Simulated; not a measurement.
SiSe2 (Ibam, No. 72)

Level of theory: r²SCAN+rVV10 (plane waves, PAW).

Settings: plane-wave cutoff 560 eV, 8×8×8 k mesh, Fermi–Dirac smearing 0.01 eV, scalar-relativistic PAW data made under PBE.

Cell (relaxed at this level):

```
Se2Si
1.0
   -2.99829     4.78356     2.92444
    2.99829    -4.78356     2.92444
    2.99829     4.78356    -2.92444
Si Se
2 4
Cartesian
  0.00000   0.00000   4.38665
  0.00000   0.00000   1.46222
  1.28696   1.19044   0.00000
  1.71134   3.59312   2.92444
  1.71134   5.97401   0.00000
  1.28696  -1.19044   2.92444
```

For SiSe2 (Ibam, No. 72), the band gap is 2.01 eV (indirect) and the smallest direct gap on the k points sampled comes out as 2.23 eV. The Γ–Γ gap is 3.57 eV.

Spin–orbit coupling is not included.
